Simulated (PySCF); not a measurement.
**SiHF2 (SMILES F[SiH]F) at UCISD/STO-6G**

What is the energy change on altering one bond length of SiHF2 at UCISD/STO-6G? The job is set up through a Python script.

Program for the calculation: PySCF 2.14.0.

15 further runs of the same task are left out: 5 that didn't finish, 10 set aside as unsound or not needed.

### 1 The structure to begin with

SiHF2 has 4 atoms, charge 0, and is taken as a doublet. SMILES: `F[SiH]F`. The shape is that of a GFN2-xTB optimisation.

Bond lengths: F1–Si2 1.606 Å, Si2–F3 1.606 Å, Si2–H4 1.439 Å. Angles: F1–Si2–F3 100.4°, F1–Si2–H4 108.7°, F3–Si2–H4 108.6°.

### 2 The energy at UCISD/STO-6G

The input, input.py:

```python
from pyscf import gto, scf, ci

system = gto.M(
    atom='''
F        1.226950       0.652980      -0.410280
Si      -0.028060      -0.342890      -0.301090
F       -1.234200       0.716240      -0.252780
H        0.035310      -1.026330       0.964150
''',
    charge=0,
    max_memory=1860,
    verbose=4,
    basis='sto-6g',
    spin=1,
)

myscf = scf.UHF(system)
myscf.conv_tol = 1e-10
myscf.kernel()
if not myscf.converged:
    myscf = myscf.newton().run(myscf.mo_coeff, myscf.mo_occ)

cisd = ci.CISD(myscf, frozen=7)
cisd.kernel()
e_final = cisd.e_tot
print('E = %.10f Eh' % e_final)
```

On the command line:

```sh
$ OMP_NUM_THREADS=1 python input.py
```

What it wrote:

```text
PySCF version 2.14.0

[INPUT] num. atoms = 4
[INPUT] num. electrons = 33
[INPUT] charge = 0
[INPUT] spin (= nelec alpha-beta = 2S) = 1
[INPUT] symmetry False subgroup None
[INPUT] Mole.unit = angstrom
[INPUT] Symbol           X                Y                Z      unit          X                Y                Z       unit  Magmom
[INPUT]  1 F      1.226950000000   0.652980000000  -0.410280000000 AA    2.318599468535   1.233953364818  -0.775316834387 Bohr   0.0
[INPUT]  2 Si    -0.028060000000  -0.342890000000  -0.301090000000 AA   -0.053025715055  -0.647968190852  -0.568977638845 Bohr   0.0
[INPUT]  3 F     -1.234200000000   0.716240000000  -0.252780000000 AA   -2.332299982938   1.353497439458  -0.477684969768 Bohr   0.0
[INPUT]  4 H      0.035310000000  -1.026330000000   0.964150000000 AA    0.066726229458  -1.939482613425   1.821979442999 Bohr   0.0

nuclear repulsion = 109.410123102376
number of shells = 12
number of NR pGTOs = 120
number of NR cGTOs = 20
basis = sto-6g
ecp = {}

******** <class 'pyscf.scf.uhf.UHF'> ********
method = UHF
initial guess = minao
damping factor = 0
level_shift factor = 0
DIIS = <class 'pyscf.scf.diis.CDIIS'>
diis_start_cycle = 1
diis_space = 8
diis_damp = 0
SCF conv_tol = 1e-10
SCF conv_tol_grad = None
SCF max_cycles = 50
direct_scf = True
direct_scf_tol = 1e-13
number electrons alpha = 17  beta = 16
Set gradient conv threshold to 1e-05
init E= -486.201602474669
[... the frontier-level lines of each cycle are left out ...]

cycle= 1 E= -486.275532965752  delta_E= -0.0739  |g|= 0.301  |ddm|= 1.71
cycle= 2 E= -486.372682598071  delta_E= -0.0971  |g|= 0.0688  |ddm|= 0.666
cycle= 3 E= -486.377944014812  delta_E= -0.00526  |g|= 0.0247  |ddm|= 0.131
cycle= 4 E= -486.379315846029  delta_E= -0.00137  |g|= 0.00711  |ddm|= 0.0957
cycle= 5 E= -486.379455181644  delta_E= -0.000139  |g|= 0.00306  |ddm|= 0.0275
cycle= 6 E= -486.379483693771  delta_E= -2.85e-05  |g|= 0.00101  |ddm|= 0.0151
cycle= 7 E= -486.37948661771  delta_E= -2.92e-06  |g|= 0.000228  |ddm|= 0.00545
cycle= 8 E= -486.379486747294  delta_E= -1.3e-07  |g|= 4.4e-05  |ddm|= 0.00121
cycle= 9 E= -486.379486751332  delta_E= -4.04e-09  |g|= 2.29e-05  |ddm|= 0.000127
cycle= 10 E= -486.379486753025  delta_E= -1.69e-09  |g|= 5.75e-06  |ddm|= 0.000123
cycle= 11 E= -486.379486753126  delta_E= -1.01e-10  |g|= 1.47e-06  |ddm|= 3.13e-05
cycle= 12 E= -486.379486753131  delta_E= -4.77e-12  |g|= 4.35e-07  |ddm|= 6.66e-06
Extra cycle  E= -486.379486753132  delta_E= -1.25e-12  |g|= 2.46e-07  |ddm|= 9.28e-07
converged SCF energy = -486.379486753132  <S^2> = 0.75425402  2S+1 = 2.0042495

******** <class 'pyscf.ci.ucisd.UCISD'> ********
CISD nocc = (np.int64(10), np.int64(9)), nmo = (13, 13)
frozen orbitals 7
max_cycle = 50
direct = 0
conv_tol = 1e-09
max_cycle = 50
max_space = 12
lindep = 0
nroots = 1
Init t2, MP2 energy = -0.0576637143957373
UCISD converged
E(UCISD) = -486.4525614314765  E_corr = -0.07307467834455503
E = -486.4525614315 Eh
```

Wall time 0.78 s (1 thread of Arm Neoverse V2, shared host); peak memory 0.1 GiB.

### 3 The distorted shape at the same level

The input, calc.py:

```python
from pyscf import gto, scf, ci

molecule = gto.M(
    atom='''
F    2.674284  -0.617946  -0.468251
Si   1.419274  -1.613816  -0.359061
F   -1.234200   0.716240  -0.252780
H    1.482644  -2.297256   0.906179
''',
    basis='sto-6g',
    max_memory=1860,
    spin=1,
    verbose=3,
)

mf = scf.UHF(molecule)
mf.conv_tol = 1e-10
mf.kernel()
if not mf.converged:
    mf = mf.newton().run(mf.mo_coeff, mf.mo_occ)

cisd = ci.CISD(mf, frozen=7)
cisd.kernel()
etot = cisd.e_tot
print('Final energy', etot)
```

On the command line:

```sh
$ OMP_NUM_THREADS=1 python calc.py
```

What it wrote:

```text
WARN: HOMO 0.197486269121787 >= LUMO 0.197556253516028

SCF not converged.
SCF energy = -486.28515289297 after 50 cycles  <S^2> = 0.75004668  2S+1 = 2.0000467
converged SCF energy = -486.285157333545  <S^2> = 0.7500372  2S+1 = 2.0000372
E(UCISD) = -486.3506581442496  E_corr = -0.06550081070481428
Final energy -486.35065814424956
```

Wall time 1 s (1 thread of Arm Neoverse V2, shared host); peak memory 0.12 GiB.

### 4 Summary of results

At UCISD/STO-6G, 7 core orbitals frozen:

```
                                                                   quantity          value
                                                  first shape: total energy  -486.45256 Eh
                          first shape: dipole moment (Hartree–Fock density)         2.08 D
    first shape: HOMO energy (Hartree–Fock orbitals) (highest over α and β)       -7.00 eV
     first shape: LUMO energy (Hartree–Fock orbitals) (lowest over α and β)        5.27 eV
                   first shape: correlation energy (7 core orbitals frozen)      -73.1 mEh
                             first shape: ⟨S²⟩ of the reference determinant          0.754
                                              distorted shape: total energy  -486.35066 Eh
                      distorted shape: dipole moment (Hartree–Fock density)         0.63 D
distorted shape: HOMO energy (Hartree–Fock orbitals) (highest over α and β)       -5.83 eV
 distorted shape: LUMO energy (Hartree–Fock orbitals) (lowest over α and β)        6.42 eV
               distorted shape: correlation energy (7 core orbitals frozen)      -65.5 mEh
                         distorted shape: ⟨S²⟩ of the reference determinant          0.750
         energy change with the Si2–F3 bond stretched from 1.606 to 3.533 Å       2.773 eV
```

In words: With the Si2–F3 bond stretched from 1.606 to 3.533 Å the energy rises by 2.77 eV (268 kJ/mol). The first shape isn't relaxed at this level, so the change isn't measured from a minimum. The minimal basis adds a large error of its own. Mulliken charges (first shape) of the mean-field density run from -0.35 on F1 to +0.88 on Si2; they depend strongly on the basis.
